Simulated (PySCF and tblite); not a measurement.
C5H8, numbered as in [CH:1]#[C:2][CH2:3][CH2:4][CH3:5]. Geometries GFN2-xTB; weights from B3LYP-D3(BJ)/def2-TZVP (IEF-PCM, chloroform) energies and GFN2-xTB thermal corrections, with symmetry numbers and mirror pairs. Conformers within 2.5 kcal/mol (GFN2-xTB free energy) were kept, 6 at most. GIAO shieldings: WP04/pcSseg-1 (IEF-PCM, chloroform). Shifts are against TMS (¹H), TMS (¹³C) at the same level. Run with PySCF (density fitting) and tblite.

Torsions listed: C2–C3–C4–C5. Of a mirror pair one member is shown.

Two conformers hold nearly all the population. I: 180°; δ(C4) = 31.07 ppm. II: 65°; δ(C4) = 28.94 ppm. The average over the ensemble at 298.15 K is 29.81 ppm.

Q: What populations and free-energy difference follow from a two-state model?

A: p(I) = (29.81 − 28.94)/(31.07 − 28.94) = 0.41, so K = p(II)/p(I) = 1.45 and G(II) − G(I) = −RT ln K = -0.22 kcal/mol. One of the two counts twice, as a mirror pair, which this difference holds. The weights computed directly are 41.0 % and 59.0 %.

Run time: the run behind this (13 atoms in its input) took 58 s (wall time) on one thread of Intel Xeon Platinum 8259CL. The host was shared, so the time is rough.
